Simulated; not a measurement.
System: solid ammonia. Method: LDA (PAW).

Run with plane-wave cutoff 520 eV, 8×8×8 k mesh, Fermi–Dirac smearing 0.01 eV, scalar-relativistic PAW data made under PBE.

Cell (relaxed at this level):

```cif
data_H12N4
_chemical_formula_sum 'H12 N4'
_space_group_name_H-M_alt 'P213'
_space_group_IT_number 198
_space_group_name_Hall 'P 2ac 2ab 3'
_cell_length_a 4.73090
_cell_length_b 4.73090
_cell_length_c 4.73090
_cell_angle_alpha 90.000
_cell_angle_beta 90.000
_cell_angle_gamma 90.000
loop_
_atom_site_label
_atom_site_type_symbol
_atom_site_symmetry_multiplicity
_atom_site_Wyckoff_symbol
_atom_site_fract_x
_atom_site_fract_y
_atom_site_fract_z
_atom_site_occupancy
H1 H 12 b 0.09290 0.37876 0.27573 1
N1 N 4 a 0.20454 0.20454 0.20454 1
```

### Question
What does this level give for the bulk modulus and band gap?

### Answer

* **bulk modulus**: 15.4 GPa
* **band gap**: 4.57 eV (direct)

Note: the bulk modulus comes from volumes at which shape and atoms were relaxed.

Computing time: roughly 10 core-minutes.

The program is an electronic-structure code.
